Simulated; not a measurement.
The gradient vanishes at this geometry of C2H3N (drawn as CC#N).

```xyz
6

C      0.3084     0.0000     0.0000
C     -1.0748     0.0000     0.0000
N     -2.2487     0.0000     0.0000
H      0.7946    -1.0170     0.0000
H      0.7946     1.0170     0.0000
H      1.4259     0.0000     0.0000
```
Charge 0, spin multiplicity 1.

Problem. Is this stationary point a minimum or a saddle point for PBE/def2-TZVP, restricted? Give the evidence from the Hessian.

Solution. Saddle of order 3, 2684i, 884i, 589i cm⁻¹. Harmonic wavenumbers (cm⁻¹): 2684i, 884i, 589i, 371, 494, 1033 (the lowest ones). The lowest imaginary mode moves mainly H6, H4, H5. Stepping along it and relaxing lowers the energy by 5.10 eV: the bonds are kept (that point against this one: C–C 1.45 against 1.38 Å; sorted bond angles differing by up to 70°), and the point group is then C3v (minimum). At the first point the methyl carbon is planar four-coordinate, held flat by symmetry (C2v); the determinant there passes the stability check. The large drop comes from that carbon becoming tetrahedral.
